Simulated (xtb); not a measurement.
xtb was given this input:
```
$ xtb mol.xyz --gfn 0 --chrg 1 --uhf 0 --json

# file mol.xyz
7

C      0.04677316     0.70471225    -0.20454313
C      1.51515190     0.66822849    -0.06284299
Cl    -0.86044375    -0.68577280     0.14716918
H     -0.45045613     1.44149208    -0.80844228
H      1.90236896     1.68339302     0.00115825
H      1.80467594     0.11434297     0.82910532
H      1.99940461     0.18126514    -0.91938050
```

What does this run give for the total energy, HOMO-LUMO gap, partial charges in atom order?


- total energy = -8.943097 Ha
- HOMO-LUMO gap = 2.71 eV
- partial charges in atom order = C1 0.16, C2 -0.41, Cl3 0.09, H4 0.24, H5 0.30, H6 0.32, H7 0.31
